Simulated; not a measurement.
# revPBE/6-31G(d) (spherical functions) run of C5H10 (SMILES C/C=C/CC)

What is the energy change on altering one bond length of C5H10 at revPBE/6-31G* (spherical functions)? 

The calculation is run with an electronic-structure code.

39 further runs of the same task are left out: 39 set aside as unsound or not needed. Runs told in other sessions of the task aren't counted.

## Step 1: The molecule

C5H10: 15 atoms, total charge 0, spin state singlet. SMILES: `C/C=C/CC`. The shape is that of a PBE0-D4/def2-TZVP optimisation. This is one conformer, not always the lowest.

Bond lengths: C1–C2 1.491 Å, C2–C3 1.328 Å, C3–C4 1.495 Å, C4–C5 1.517 Å, C1–H6 1.095 Å, C1–H7 1.095 Å, C1–H8 1.092 Å, C2–H9 1.088 Å, C3–H10 1.090 Å, C4–H11 1.098 Å, C4–H12 1.098 Å, C5–H13 1.093 Å, C5–H14 1.093 Å, C5–H15 1.092 Å. Some angles: C1–C2–C3 124.7°, C2–C3–C4 126.6°, C3–C4–C5 115.7°, C1–C2–H9 116.1°, C3–C2–H9 119.2°, C2–C1–H6 111.2°, C2–C1–H7 111.2°, C2–C1–H8 111.4°, C2–C3–H10 118.1°, C4–C3–H10 115.3°.

## Step 2: A single-point energy at revPBE/6-31G(d) (spherical functions)

job.yaml reads:

```yaml
crystal:
  periodic: [false, false, false]
  atoms:
    - symbol: C
      position_ang: [-1.488790, 1.488490, 1.259190]
    - symbol: C
      position_ang: [-0.593350, 0.719320, 0.348690]
    - symbol: C
      position_ang: [-0.042640, -0.452210, 0.643000]
    - symbol: C
      position_ang: [0.859500, -1.258980, -0.234690]
    - symbol: C
      position_ang: [1.160260, -0.661430, -1.595800]
    - symbol: H
      position_ang: [-2.470540, 1.653640, 0.803480]
    - symbol: H
      position_ang: [-1.076090, 2.478760, 1.477860]
    - symbol: H
      position_ang: [-1.638130, 0.966510, 2.206660]
    - symbol: H
      position_ang: [-0.392220, 1.171790, -0.620050]
    - symbol: H
      position_ang: [-0.255590, -0.889100, 1.618640]
    - symbol: H
      position_ang: [1.799320, -1.435930, 0.304380]
    - symbol: H
      position_ang: [0.418470, -2.256320, -0.360850]
    - symbol: H
      position_ang: [1.650110, 0.311300, -1.504370]
    - symbol: H
      position_ang: [0.247020, -0.520630, -2.179470]
    - symbol: H
      position_ang: [1.822670, -1.315200, -2.166650]
basis:
  gaussian: {orbitals: 6-31G_st_-spherical.json}
hamiltonian: {xc: {name: revPBE}}
accuracy: high
output: {orbitals: {seedname: orbitals}}
```

The basis set 6-31G* is read from a file made from the Basis Set Exchange's data (not shown).

Run with:

```sh
$ dft run job.yaml --threads 1 --pin off --max-ram 3480MiB --events-out events.jsonl --progress --plain --runs-dir runs
```

The program printed:

```text
Warning: RAYON_NUM_THREADS=1 ignored (pool sized by the plan → 1); use --threads N
Functional definition: revPBE
  name "revPBE"
  parameter kappa = 1.245
  parameter beta = 0.06672455060314922
  exchange = pbe_x(kappa = kappa, mu = beta*pi^2/3)
  correlation = pbe_c(beta = beta)
2326 factors; integrals over basis functions are off by at most 6.1e-9 eV
mean field evaluation 1: about -5334.8505 eV, gradient 6.6e1 eV
mean field evaluation 2: about -5324.7635 eV, gradient 8.9e1 eV
mean field evaluation 4: about -5346.0615 eV, gradient 2.9e0 eV
mean field evaluation 8: about -5346.0715 eV, gradient 1.3e-1 eV
mean field evaluation 16: about -5346.0716 eV, gradient 1.8e-5 eV
mean field -5346.07160673 eV, -196.4645078500 hartree, gradient 9.8e-9 eV, S^2 0.000000; 0 other end points of the search recorded, 0 dependent functions left out
reference -5346.07161011 eV, -196.4645079741 hartree; 20, 20 occupied and 70, 70 virtual orbitals, 2326 factors
Total energy: -5346.07161011 eV, -196.4645079741 hartree
```

Wall time 9.6 s (1 thread of Arm Neoverse V2, shared host); peak memory 0.27 GiB.

## Step 3: The distorted shape at the same level

molecule.yaml reads:

```yaml
crystal:
  periodic: [false, false, false]
  atoms:
    - {symbol: C, position_ang: [-1.624130, 1.609522, 1.390862]}
    - {symbol: C, position_ang: [-0.728690, 0.840352, 0.480362]}
    - {symbol: C, position_ang: [-0.177980, -0.331178, 0.774672]}
    - {symbol: C, position_ang: [0.859500, -1.258980, -0.234690]}
    - {symbol: C, position_ang: [1.160260, -0.661430, -1.595800]}
    - {symbol: H, position_ang: [-2.605880, 1.774672, 0.935152]}
    - {symbol: H, position_ang: [-1.211430, 2.599792, 1.609532]}
    - {symbol: H, position_ang: [-1.773470, 1.087542, 2.338332]}
    - {symbol: H, position_ang: [-0.527560, 1.292822, -0.488378]}
    - {symbol: H, position_ang: [-0.390930, -0.768068, 1.750312]}
    - {symbol: H, position_ang: [1.799320, -1.435930, 0.304380]}
    - {symbol: H, position_ang: [0.418470, -2.256320, -0.360850]}
    - {symbol: H, position_ang: [1.650110, 0.311300, -1.504370]}
    - {symbol: H, position_ang: [0.247020, -0.520630, -2.179470]}
    - {symbol: H, position_ang: [1.822670, -1.315200, -2.166650]}
basis:
  gaussian:
    orbitals: 6-31G_st_-spherical.json
output: {orbitals: {seedname: orbitals}}
hamiltonian:
  xc: {name: revPBE}
accuracy: high
```

The basis set 6-31G* is read from a file made from the Basis Set Exchange's data (not shown).

Run with:

```sh
$ dft run molecule.yaml --threads 1 --pin off --max-ram 3480MiB --events-out events.jsonl --progress --plain --runs-dir runs
```

The program printed:

```text
Warning: RAYON_NUM_THREADS=1 ignored (pool sized by the plan → 1); use --threads N
[... 6 set-up lines as earlier in the session ...]
2315 factors; integrals over basis functions are off by at most 1.2e-8 eV
mean field evaluation 1: about -5335.0487 eV, gradient 6.4e1 eV
mean field evaluation 2: about -5326.0827 eV, gradient 8.5e1 eV
mean field evaluation 4: about -5345.5350 eV, gradient 8.0e0 eV
mean field evaluation 8: about -5345.6904 eV, gradient 7.3e-2 eV
mean field evaluation 16: about -5345.6904 eV, gradient 2.7e-6 eV
mean field -5345.69037282 eV, -196.4504977621 hartree, gradient 3.6e-8 eV, S^2 0.000000; 0 other end points of the search recorded, 0 dependent functions left out
reference -5345.69037624 eV, -196.4504978877 hartree; 20, 20 occupied and 70, 70 virtual orbitals, 2315 factors
Total energy: -5345.69037624 eV, -196.4504978877 hartree
```

Wall time 8.7 s (1 thread of Arm Neoverse V2, shared host); peak memory 0.27 GiB.

## Step 4: Outcome

Level: revPBE/6-31G* (spherical functions).

```
                                                         quantity          value
                                        first shape: total energy  -196.46451 Eh
                                         first shape: HOMO energy       -5.40 eV
                                         first shape: LUMO energy        0.32 eV
                                       first shape: HOMO–LUMO gap        5.72 eV
                                    distorted shape: total energy  -196.45050 Eh
                                     distorted shape: HOMO energy       -5.56 eV
                                     distorted shape: LUMO energy        0.27 eV
                                   distorted shape: HOMO–LUMO gap        5.83 eV
energy change with the C3–C4 bond stretched from 1.495 to 1.719 Å       0.381 eV
```

In words: With the C3–C4 bond stretched from 1.495 to 1.719 Å the energy rises by 0.38 eV (8.8 kcal/mol). The first shape isn't relaxed at this level, so the change isn't measured from a minimum.
